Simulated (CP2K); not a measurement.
# CH6BO− (SMILES [BH3-]OC): AM1

What is the vertical ionisation energy of CH6BO− at AM1? 

The results are computed with CP2K 2026.2.

1 further run of the same task is left out (set aside as unsound or not needed).

## (1) The molecule

CH6BO−: 9 atoms, total charge -1, spin state singlet. SMILES: `[BH3-]OC`. The shape is that of a GFN2-xTB optimisation.

Bond lengths: B1–O2 1.521 Å, O2–C3 1.363 Å, B1–H4 1.235 Å, B1–H5 1.212 Å, B1–H6 1.235 Å, C3–H7 1.111 Å, C3–H8 1.105 Å, C3–H9 1.111 Å. Some angles: B1–O2–C3 113.1°, O2–B1–H4 110.1°, O2–B1–H5 106.6°, O2–B1–H6 110.0°, O2–C3–H7 112.8°, O2–C3–H8 109.6°, O2–C3–H9 112.8°, H4–B1–H5 110.7°, H4–B1–H6 108.7°, H5–B1–H6 110.7°.

## (2) A single-point energy at AM1

File mol.inp:

```
&global
    project_name mol
    run_type ENERGY
    print_level MEDIUM
&end global

&force_eval
    method QUICKSTEP
    &dft
        charge -1
        &qs
            method AM1
            eps_default 1.0E-10
            &se
                &coulomb
                    cutoff [angstrom] 50
                    rc_range [angstrom] 0
                &end coulomb
                &exchange
                    cutoff [angstrom] 50
                    rc_range [angstrom] 0
                &end exchange
            &end se
        &end qs
        &poisson
            periodic NONE
            poisson_solver ANALYTIC
        &end poisson
        &scf
            scf_guess ATOMIC
            eps_scf 1.0E-07
            max_scf 80
            added_mos 4
            &diagonalization
                algorithm STANDARD
            &end diagonalization
            &mixing
                method DIRECT_P_MIXING
                alpha 0.4
            &end mixing
        &end scf
        &print
            &moments
                periodic F
                reference COM
                max_moment 1
            &end moments
            &mo ON
                energies T
                occupation_numbers T
                ndigits 6
                &each
                    qs_scf 0
                &end each
                add_last NUMERIC
            &end mo
            &hirshfeld OFF
            &end hirshfeld
        &end print
    &end dft
    &subsys
        &cell
            abc 10.6 11.5 11.4
            periodic NONE
        &end cell
        &coord
            B     -0.335190     0.879340    -0.769230
            O      0.511340    -0.369660    -0.577090
            C      0.396370    -0.907230     0.670070
            H     -1.527600     0.615420    -0.587660
            H     -0.147440     1.253920    -1.906420
            H      0.005640     1.749480     0.038690
            H     -0.642260    -1.221920     0.908580
            H      1.043530    -1.799720     0.750960
            H      0.695610    -0.199630     1.472080
        &end coord
        &topology
            &center_coordinates
            &end center_coordinates
        &end topology
    &end subsys
&end force_eval
```

The run is started by

```
$ OMP_NUM_THREADS=1 cp2k.psmp mol.inp > mol.out
```

Output:

```text
CP2K| version string:                                       CP2K version 2026.2
[...]
 GLOBAL| Method name                                                        CP2K
[...]
 GLOBAL| Run type                                                         ENERGY
[...]
                             - Atoms:                                          9
[...]
                             - Spherical basis functions:                     18
[...]
 Number of electrons:                                                         20
[...]
     1 P_Mix/Diag. 0.40E+00    0.0     0.78958931       -16.9890634622 -1.70E+01
[...]
    22 DIIS/Diag.  0.98E-07    0.0     0.00000010       -22.1215449425  2.49E-14
  *** SCF run converged in    22 steps ***
  Core-core repulsion energy [eV]:                           1005.60865934250501
  Core Hamiltonian energy [eV]:                              -951.73302232548508
  Two-electron integral energy [eV]:                        -1311.66697589489013
  Electronic energy [eV]:                                   -1607.56651027293015
  Total energy [eV]:                                         -601.95785093042502
  Atomic reference energy [eV]:                               598.44500142559582
  Heat of formation [kcal/mol]:                               -81.00824045064529
[...]
 SE_DIPOLE| Moment [Debye]         -1.53050335       3.51769646      -2.61993429
 SE_DIPOLE| Derivative [a.u.]       0.00000000       0.00000000       0.00000000
 ENERGY| Total FORCE_EVAL ( QS ) energy [hartree]            -22.121544942499852
[...]
```

Wall time 0.97 s (1 thread of Intel Xeon Platinum 8375C at 2.90GHz (Ice Lake), shared host); peak memory 0.19 GiB.

## (3) Doublet neutral CH6BO

File calc.inp:

```
&GLOBAL
   PROJECT_NAME calc
   RUN_TYPE ENERGY
   PRINT_LEVEL MEDIUM
&END

&FORCE_EVAL
   METHOD QS
   &DFT
      MULTIPLICITY 2
      LSD T
      &QS
         METHOD AM1
         EPS_DEFAULT 1.0E-10
         &SE
            &COULOMB
               CUTOFF [angstrom] 50
               RC_RANGE [angstrom] 0
            &END
            &EXCHANGE
               CUTOFF [angstrom] 50
               RC_RANGE [angstrom] 0
            &END
         &END
      &END
      &POISSON
         PERIODIC NONE
         POISSON_SOLVER ANALYTIC
      &END
      &SCF
         SCF_GUESS ATOMIC
         EPS_SCF 1.0E-07
         MAX_SCF 80
         &DIAGONALIZATION
            ALGORITHM STANDARD
         &END
         &MIXING
            METHOD DIRECT_P_MIXING
            ALPHA 0.4
         &END
      &END
      &PRINT
         &MOMENTS
            PERIODIC F
            REFERENCE COM
            MAX_MOMENT 1
         &END
         &MO ON
            ENERGIES T
            OCCUPATION_NUMBERS T
            NDIGITS 6
            &EACH
               QS_SCF 0
            &END
            ADD_LAST NUMERIC
         &END
         &HIRSHFELD OFF
         &END
      &END
   &END
   &SUBSYS
      &CELL
         ABC 10.6 11.5 11.4
         PERIODIC NONE
      &END
      &COORD
         B     -0.335190     0.879340    -0.769230
         O      0.511340    -0.369660    -0.577090
         C      0.396370    -0.907230     0.670070
         H     -1.527600     0.615420    -0.587660
         H     -0.147440     1.253920    -1.906420
         H      0.005640     1.749480     0.038690
         H     -0.642260    -1.221920     0.908580
         H      1.043530    -1.799720     0.750960
         H      0.695610    -0.199630     1.472080
      &END
      &TOPOLOGY
         &CENTER_COORDINATES
         &END
      &END
   &END
&END
```

The run is started by

```
$ OMP_NUM_THREADS=1 cp2k.psmp -i calc.inp > calc.out 2>&1
```

Output:

```text
CP2K| version string:                                       CP2K version 2026.2
[...]
 GLOBAL| Method name                                                        CP2K
[...]
 GLOBAL| Run type                                                         ENERGY
[...]
                             - Atoms:                                          9
[...]
                             - Spherical basis functions:                     18
[...]
 Number of electrons:                                                         10
[...]
     1 P_Mix/Diag. 0.40E+00    0.0     0.40167875       -16.8142027050 -1.68E+01
[...]
    53 DIIS/Diag.  0.69E-07    0.0     0.00000010       -22.0041805418 -5.68E-14
  *** SCF run converged in    53 steps ***
  Core-core repulsion energy [eV]:                           1005.60865934250501
  Core Hamiltonian energy [eV]:                              -925.85459123080591
  Two-electron integral energy [eV]:                        -1357.03654256854747
  Electronic energy [eV]:                                   -1604.37286251507953
  Total energy [eV]:                                         -598.76420317257464
  Atomic reference energy [eV]:                               598.44500142559582
  Heat of formation [kcal/mol]:                                -7.36096773743878
[...]
 SE_DIPOLE| Moment [Debye]          0.10647757       1.21423027      -2.45037495
 SE_DIPOLE| Derivative [a.u.]       0.00000000       0.00000000       0.00000000
 ENERGY| Total FORCE_EVAL ( QS ) energy [hartree]            -22.004180541825281
[...]
```

Wall time 1.1 s (1 thread of Intel Xeon Platinum 8375C at 2.90GHz (Ice Lake), shared host); peak memory 0.19 GiB.

## (4) What came out

At AM1:

| quantity | value |
| --- | --- |
| singlet CH6BO−: total energy | -22.12154 Eh |
| singlet CH6BO−: HOMO energy | -3.56 eV |
| singlet CH6BO−: LUMO energy | 8.97 eV |
| singlet CH6BO−: HOMO–LUMO gap | 12.53 eV |
| singlet CH6BO−: heat of formation | -81.0 kcal/mol |
| doublet neutral CH6BO: total energy | -22.00418 Eh |
| doublet neutral CH6BO: dipole moment | 2.74 D |
| doublet neutral CH6BO: HOMO energy (highest over α and β) | -10.55 eV |
| doublet neutral CH6BO: heat of formation | -7.4 kcal/mol |
| vertical detachment energy (to the doublet neutral) | 3.194 eV |

What this shows: Removing an electron at fixed nuclei costs 3.19 eV (74 kcal/mol).
